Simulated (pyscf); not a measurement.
H₂P–PH₂ + silylene (SiH₂) [singlet] -> H₃Si–PH–PH₂ (insertion; singlet surface; H–P broken, P–Si, H–Si formed). Structures and frequencies: ωB97X-D3(BJ)/def2-SVP in PySCF. MP2 and CC: frozen core, UHF for open shells. ΔMP2 is the change of the MP2 total energy from the triple- to the quadruple-zeta basis. Energies in kcal/mol from the separated reactants.

| level | barrier | reaction energy |
|---|---|---|
| ωB97X-D3(BJ)/def2-TZVP | -9.5 | -69.8 |
| PBE/def2-TZVP | -16.7 | -63.1 |
| r²SCAN/def2-TZVP | -17.2 | -67.9 |
| M06-2X/def2-TZVP | -8.5 | -61.9 |
| ωB97M-D3(BJ)/def2-TZVP | … | -60.9 |
| MP2/def2-QZVPP | -12.0 | -67.7 |
| CCSD(T)/def2-TZVPP + ΔMP2(QZVPP) | … | … |

### Question
What belongs in the gaps?

### Answer

- ωB97M-D3(BJ)/def2-TZVP, barrier: -6.3
- CCSD(T)/def2-TZVPP + ΔMP2(QZVPP), barrier: -7.7
- CCSD(T)/def2-TZVPP + ΔMP2(QZVPP), reaction energy: -62.3

Of the functionals in the table, M06-2X is closest to CCSD(T)/def2-TZVPP + ΔMP2(QZVPP) in the barrier (0.7 kcal/mol apart) and r²SCAN least close (9.5 kcal/mol); that level has limits of its own. On the reactant side the descent ends in an adduct with a H–Si contact, 11.5 kcal/mol under the separated species and 1.9 kcal/mol under the saddle at ωB97X-D3(BJ)/def2-TZVP. At every level in the table the saddle geometry lies under the separated reactants, which points to a path from their complex (located at ωB97X-D3(BJ) alone). All rows are single points on the ωB97X-D3(BJ)/def2-SVP structures; the other levels' own saddles were not sought and may differ. What is counted as formed (H–Si) is already present as a longer contact in the reactant adduct; forming that adduct is a step of its own. This is the saddle that the search found; another between the same sides may lie lower. The CCSD(T) − MP2 part came from the unnamed code, without density fitting, on the same reference.
